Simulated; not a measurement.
Reaction (formal hydrolysis of a C–C bond): `CC1COC1` + H₂O → `OC1COC1` + CH₄

Isolated molecules relaxed with PBE0-D4/def2-TZVP; ΔE leaves out vibrations. CBS: MP2 limit from def2 TZ/QZ plus the TZ coupled-cluster correction, frozen cores. This one scheme is used for every species. Functionals use def2-TZVPP. B3LYP here is the variant with VWN-RPA as its local correlation; programs differ in this. Each species was taken in one conformer, which may not be the lowest.

```tsv
level	ΔE (kcal/mol)
PBE0-D4	7.5
B3LYP-D4	6.4
ωB97X-V	6.7
r2SCAN	6.1
PBE0	6.9
HF/def2-TZVPP	5.4
CCSD/def2-TZVPP	8.2
CCSD(T)/def2-TZVPP	8.3
```

**Question.** What does CCSD(T)/CBS give? (Estimate.)

**Answer.** Computed: +9.1 kcal/mol. The listed levels differ from it by -1.6, -2.7, -2.4, -3.0, -2.2, -3.7, -0.9, -0.8 kcal/mol.

Largest T1 diagnostic among the species: 0.011.

From PBE to PBE0 (25 % exact exchange), in def2-TZVPP and without D4, ΔE moves by +0.9 kcal/mol. The D4 term adds +1.1 kcal/mol with B3LYP and +0.6 kcal/mol with PBE0; it sums over pairs of atoms, weighted by their polarisabilities, and B3LYP, whose exchange is more repulsive, gets the larger term. In def2-TZVPP, CCSD(T) changes the Hartree–Fock value by +2.8 kcal/mol (the triples alone add +0.1 kcal/mol) and MP2 changes it by +4.2 kcal/mol.

CCSD(T)/CBS has its own doubt, a few kJ/mol and more with outer-core shells, so smaller differences from it don't rank the levels.

Wall times of runs on species here (3 to 13 atoms): PBE0-D4/def2-TZVPP single point (4 runs), 0.2 to 2.1 s each; CCSD(T)/def2-TZVPP single point (4 runs), 0.3 s to 2.5 min each. They ran on 2 to 4 threads of Arm Neoverse V2 or Intel Xeon Platinum 8581C (where recorded). Some hosts were shared, and the program was a development build.
